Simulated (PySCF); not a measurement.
# Dipole moment and polarisability of methoxyacetyl chloride

Methoxyacetyl chloride, C3H5ClO2.
Structure used (GFN2-xTB), in Å, numbered top down from 1:
```xyz
11
C3H5ClO2 angstrom
C     -1.539   -0.303    0.439
O     -0.797    0.752   -0.140
C      0.565    0.737    0.159
C      1.327   -0.359   -0.544
O      0.926   -1.202   -1.267
Cl     3.054   -0.267   -0.142
H     -1.454   -0.287    1.532
H     -1.219   -1.278    0.065
H     -2.574   -0.130    0.153
H      0.749    0.639    1.242
H      0.968    1.701   -0.168
```

Level: B3LYP/def2-SVPD (PySCF), static field, nuclei fixed, core orbitals frozen in the response. The polarisability tensor in these axes (au):

```
x   77.72  1.47  1.20
y    1.47 52.86  4.21
z    1.20  4.21 51.16
```

Q: Diagonalise the tensor; give its mean and Δα, where Δα² is half the sum of the squared differences of the eigenvalues.

A: Principal values 47.72, 56.13 and 77.88 au; mean 60.58 au = 8.98 Å³ = 9.99 × 10⁻⁴⁰ C²·m²/J; Δα = 26.96 au (45 % of the mean).

Q: What is the dipole moment, and where does it point?

A: (-0.83, 0.87, 2.03) D, 2.37 D in size, pointing from the negative to the positive side. Measured along this direction, the outermost atoms are O5 at the negative end and H7 at the positive end.

Q: What are the principal values of the traceless quadrupole moment, Θ = ½Σq(3rr − r²1), about the centre of nuclear charge?

A: -4.63, -2.07, 6.70 D·Å. The values depend on the origin, since the dipole doesn't vanish. The electronic extent ⟨r²⟩ about the same centre is 832 bohr², a root-mean-square distance of 2.04 Å for the 56 electrons.

Q: In TDDFT the mean static polarisability is Σ f/ω² over all singlet excitations (ω in hartree). How much of it do the 8 lowest give? Their energies (eV) and oscillator strengths: 4.90, 0.0006; 5.74, 0.0018; 6.35, 0.0033; 6.69, 0.0044; 7.03, 0.0069; 7.14, 0.0281; 7.46, 0.1719; 7.94, 0.0093.

A: They add up to 3.10 au, 5.1 % of the 60.58 au; the largest single term is 2.28 au, from the state at 7.46 eV. Terms in order: 0.02, 0.04, 0.06, 0.07, 0.10, 0.41, 2.28, 0.11 au. Higher excitations give the rest. The strengths listed sum to 0.226.

Q: Give the principal axes and the span of the nuclei along them.

A: Largest value along (1.00, 0.07, 0.06), where the nuclei span 5.58 Å; middle along (-0.09, 0.77, 0.63), 3.02 Å; least along (0.00, -0.63, 0.77), 2.57 Å. The response follows the extents in order.

Q: What would n − 1 = 2πNα be for an ideal gas of these molecules at 298.15 K and 1 atm, electronic part alone?

A: N = p/kT = 2.4615 × 10¹⁹ cm⁻³, so n − 1 = 2π × N × 8.98 × 10⁻²⁴ cm³ = 1388 × 10⁻⁶ at long wavelengths.

Isolated species at its GFN2-xTB geometry (one conformer only).

These values come from a run that also computed excited states. Cost: about 60 s of CPU time on one thread (with the writing of density and orbital grids); the machine was shared, so the figure is rough.
